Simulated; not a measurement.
Program: an electronic-structure code.

Input file:

```yaml
crystal:
  periodic: [false, false, false]
  atoms:
    - { symbol: C, position_ang: [-0.771868, 0.853429, 0.015673] }
    - { symbol: "N", position_ang: [0.407444, 0.465648, 0.239324] }
    - { symbol: C, position_ang: [0.8596, -0.821944, 0.004964] }
    - { symbol: O, position_ang: [1.020338, -1.30069, -1.087874] }
    - { symbol: H, position_ang: [-1.566642, 0.176432, -0.339571] }
    - { symbol: H, position_ang: [-1.033561, 1.906624, 0.177524] }
    - { symbol: H, position_ang: [1.14599, -1.347497, 0.94426] }
basis:
  gaussian: { orbitals: def2-SVPD }
hamiltonian:
  xc: pbe0
  dispersion: d4
neb:
  order_check: false
  images: 0
  f_tol: 0.03
  max_iterations: 8
  final_atoms:
    - { symbol: C, position_ang: [-0.62264601, 0.75260776, 0.25165032] }
    - { symbol: "N", position_ang: [0.33434821, 0.19585483, 0.86155347] }
    - { symbol: C, position_ang: [1.39526309, -1.97022399, -1.06893833] }
    - { symbol: O, position_ang: [0.58650961, -1.62900644, -1.78141046] }
    - { symbol: H, position_ang: [-0.88359692, 0.40615226, -0.75925742] }
    - { symbol: H, position_ang: [-1.23024899, 1.57701774, 0.66190408] }
    - { symbol: H, position_ang: [0.481672, 0.59959984, 1.78879833] }
  initial_path:
    images:
      - { positions_ang: [[-0.771868, 0.853429, 0.015673], [0.407444, 0.465648, 0.239324], [0.8596, -0.821944, 0.004964], [1.020338, -1.30069, -1.087874], [-1.566642, 0.176432, -0.339571], [-1.033561, 1.906624, 0.177524], [1.14599, -1.347497, 0.94426]] }
      - { positions_ang: [[-0.74149772, 0.82023111, 0.01768325], [0.3931852, 0.40129159, 0.30504867], [0.84334311, -0.85017224, -0.01480523], [0.90439775, -1.32771359, -1.09460266], [-1.48397646, 0.22035014, -0.45771938], [-1.04512159, 1.85531503, 0.24136403], [1.19097071, -1.18730004, 0.95733133]] }
      - { positions_ang: [[-0.71112745, 0.78703321, 0.0196935], [0.37892641, 0.33693518, 0.37077333], [0.82708621, -0.87840049, -0.03457446], [0.78845751, -1.35473717, -1.10133133], [-1.40131092, 0.26426828, -0.57586775], [-1.05668219, 1.80400607, 0.30520405], [1.23595143, -1.02710307, 0.97040265]] }
      - { positions_ang: [[-0.68075717, 0.75383532, 0.02170376], [0.36466761, 0.27257877, 0.436498], [0.81082932, -0.90662873, -0.0543437], [0.67251726, -1.38176076, -1.10805999], [-1.31864538, 0.30818642, -0.69401613], [-1.06824278, 1.7526971, 0.36904408], [1.28093214, -0.86690611, 0.98347398]] }
      - { positions_ang: [[-0.6503869, 0.72063743, 0.02371401], [0.35040882, 0.20822235, 0.50222267], [0.79457243, -0.93485697, -0.07411293], [0.55657702, -1.40878435, -1.11478865], [-1.23597984, 0.35210455, -0.81216451], [-1.07980338, 1.70138813, 0.43288411], [1.32591285, -0.70670914, 0.99654531]] }
      - { positions_ang: [[-0.62001662, 0.68743953, 0.02572426], [0.33615002, 0.14386594, 0.56794734], [0.77831553, -0.96308522, -0.09388216], [0.44063677, -1.43580793, -1.12151732], [-1.1533143, 0.39602269, -0.93031288], [-1.09136397, 1.65007917, 0.49672414], [1.37089357, -0.54651218, 1.00961663]] }
      - { positions_ang: [[-0.6205425, 0.70047318, 0.07090947], [0.33578966, 0.15426372, 0.62666856], [0.90170504, -1.16451297, -0.28889339], [0.46981134, -1.47444764, -1.25349595], [-1.09937083, 0.39804861, -0.89610179], [-1.11914097, 1.63546688, 0.52976013], [1.19304925, -0.31728978, 1.16545297]] }
      - { positions_ang: [[-0.62106838, 0.71350682, 0.11609468], [0.3354293, 0.1646615, 0.68538979], [1.02509456, -1.36594073, -0.48390463], [0.49898591, -1.51308734, -1.38547457], [-1.04542735, 0.40007452, -0.8618907], [-1.14691798, 1.62085459, 0.56279611], [1.01520494, -0.08806737, 1.32128931]] }
      - { positions_ang: [[-0.62159426, 0.72654047, 0.1612799], [0.33506894, 0.17505927, 0.74411102], [1.14848407, -1.56736848, -0.67891586], [0.52816048, -1.55172704, -1.5174532], [-0.99148387, 0.40210043, -0.82767961], [-1.17469498, 1.60624231, 0.5958321], [0.83736062, 0.14115503, 1.47712565]] }
      - { positions_ang: [[-0.62212013, 0.73957411, 0.20646511], [0.33470857, 0.18545705, 0.80283224], [1.27187358, -1.76879623, -0.87392709], [0.55733504, -1.59036674, -1.64943183], [-0.93754039, 0.40412635, -0.79346851], [-1.20247198, 1.59163002, 0.62886809], [0.65951631, 0.37037744, 1.63296199]] }
      - { positions_ang: [[-0.62264601, 0.75260776, 0.25165032], [0.33434821, 0.19585483, 0.86155347], [1.39526309, -1.97022399, -1.06893833], [0.58650961, -1.62900644, -1.78141046], [-0.88359692, 0.40615226, -0.75925742], [-1.23024899, 1.57701774, 0.66190408], [0.481672, 0.59959984, 1.78879833]] }
```

Command:

```bash
$ dft run input.yaml --threads 2 --pin off --max-ram 3072MiB --backend cpu --events-out ev --progress --plain --runs-dir out
```

Task: What happens when this is run?

Result: The input was rejected before any iteration.

```
Error: 2 input errors — fix all and re-run
  1. invalid value for `neb.images`: must be ≥ 1; got 0
  2. invalid value for `neb.initial_path`: its number of entries is 11 where neb.images is 0 — a listed band holds both endpoints and every movable image in path order, neb.images + 2 = 2 entries, and is never re-spaced: set neb.images to 9, or list 2 entries
```

The PBE0-D4/def2-SVPD path search behind this (7 atoms in its input) lasted 0.02 s of wall time on 2 threads of Arm Neoverse V2. The host was shared with other jobs. The program was a development build.
